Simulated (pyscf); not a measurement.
PySCF, gas phase, ωB97X-D3(BJ)/def2-SVP geometries.

Question: O=Cr(=O)=O + methane (CH₄) -> H₃C–Cr(=O)(=O)–OH
Surface: singlet. Broken: C–H. Formed: C–Cr, H–O. Give ΔE‡ and ΔE from ωB97M-D3(BJ)/def2-TZVP, relative to the separated reactants.

Answer: ΔE‡ = 0.09 eV, ΔE = -1.88 eV. Zero-point energy shifts the barrier by -0.03 eV. It is an addition across a multiple bond or ene-type step, with an imaginary mode of 1469i cm⁻¹. On the reactant side the descent ends in an adduct with a C–Cr contact, 0.84 eV under the separated species and 0.89 eV under the saddle at ωB97X-D3(BJ)/def2-TZVP. What is counted as formed (C–Cr) is already present as a longer contact in the reactant adduct; forming that adduct is a step of its own. At the saddle there is also a short Cr–H contact that neither side keeps. One saddle was located; it need not be the lowest between these sides.
